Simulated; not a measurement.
Atom: carbon atom, C, net charge 0, triplet state.

Quantity: singlet-triplet gap (E(singlet) - E(triplet); the singlet is one closed-shell determinant, which may describe it poorly; each state is the SCF solution reached for its spin; for the singlet the Hartree-Fock reference is unstable and T1 is 0.009), in kcal/mol. Cores are frozen in the correlated levels unless marked. Open shells are spin-unrestricted. No spin-orbit coupling. No relativistic terms. Basis-set limits of correlation are two-point, X^-3; Hartree-Fock from the larger set.

```
level                                 program  singlet-triplet gap (kcal/mol)
------------------------------------  -------  ------------------------------
HF/def2-SVPD                          unnamed                            57.5
HF/def2-TZVPPD                        unnamed                            56.0
PBE0/def2-TZVPD                       unnamed                            45.5
RI-MP2/aug-cc-pVTZ                    unnamed                            43.9
SCS-MP2/def2-SVPD                     unnamed                            44.7
CCSD/aug-cc-pVTZ                      unnamed                            34.7
CCSD/def2-TZVPPD                      unnamed                            35.3
CCSD/def2-QZVPPD                      unnamed                            34.5
CCSD(T)/CBS(def2-TZVPPD,def2-QZVPPD)  unnamed                            31.9
CCSD(T)/CBS(aug-cc-pVTZ,aug-cc-pVQZ)  unnamed                            31.8
```

The program is an electronic-structure code.
